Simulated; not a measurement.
**What a trial cell of Co₂S relaxes into**

The calculation used DFT PBE, scalar-relativistic, plane waves, PAW. Cutoff 420 eV, Γ-centred k mesh, Gaussian smearing, no spin polarisation in the final step.

Co₂S was placed on the 2H molybdenite structure type (P6_3/mmc, No. 194), with S in place of Mo, Co in place of S, at a guessed volume.

```yaml
crystal:
  lattice:
    - [2.84081, 0.00000, 0.00000]
    - [-1.42041, 2.46022, 0.00000]
    - [0.00000, 0.00000, 11.04960]
  atoms:
    - { symbol: Co, position: [0.33333, 0.66667, 0.62750] }
    - { symbol: Co, position: [0.66667, 0.33333, 0.12750] }
    - { symbol: Co, position: [0.33333, 0.66667, 0.87250] }
    - { symbol: Co, position: [0.66667, 0.33333, 0.37250] }
    - { symbol: S, position: [0.33333, 0.66667, 0.25000] }
    - { symbol: S, position: [0.66667, 0.33333, 0.75000] }
```

Steps on the 6×6×2 mesh (6 atoms). 9 of 11 steps are shown, and the free energy counts from the last. Trial steps that were taken back and renewals of the plane-wave basis can be among the rows.

| step | ΔF (meV/atom) | V (Å³/atom) | P (GPa) | largest force component (eV/Å) |
| --- | --- | --- | --- | --- |
| 1 | 306.5 | 12.87 | 1.95 | 0.701 |
| 2 | 192.9 | 12.60 | -0.67 | 0.461 |
| 3 | 94.3 | 12.33 | -1.32 | 0.231 |
| 4 | 26.6 | 12.08 | 0.19 | 0.453 |
| 5 | 9.7 | 11.49 | 6.29 | 0.047 |
| 6 | 3.4 | 12.03 | -2.54 | 0.224 |
| 7 | 1.9 | 11.89 | -0.12 | 0.074 |
| 9 | 0.2 | 11.89 | 0.43 | 0.014 |
| 11 | 0.0 | 11.92 | 0.04 | 0.005 |

A final relaxation ran on a 12×12×4 mesh. The relaxed crystal, P6_3/mmc (No. 194):

Space group P6_3/mmc (No. 194). a = 3.040 Å, b = 3.040 Å, c = 8.934 Å, α = 90.00°, β = 90.00°, γ = 120.00°
```
atom site symmetry x y z
  Co    4f       3m.  0.3333  0.6667  0.6108
   S    2c      -6m2  0.3333  0.6667  0.2500
```

| Item | Value |
| --- | --- |
| Volume per atom | 11.92 Å³ |
| Density | 6.96 g/cm³ |
| Energy over the elements | -0.04 eV/atom |
| Gap on the 12×12×4 mesh | 0 eV (a metal) |

Energies over the elements count from the elements' standard structures at the same level, with no empirical corrections.

The final run used a 12×12×4 mesh on its 6-atom cell and 0.10 eV smearing. The k mesh leaves about 4 meV/atom of noise in metals.

A structure relaxed within its symmetry needn't be a true minimum.

Cost: 3 runs of about 1.4 core-minutes in all, on Arm Neoverse V2 (shared hosts).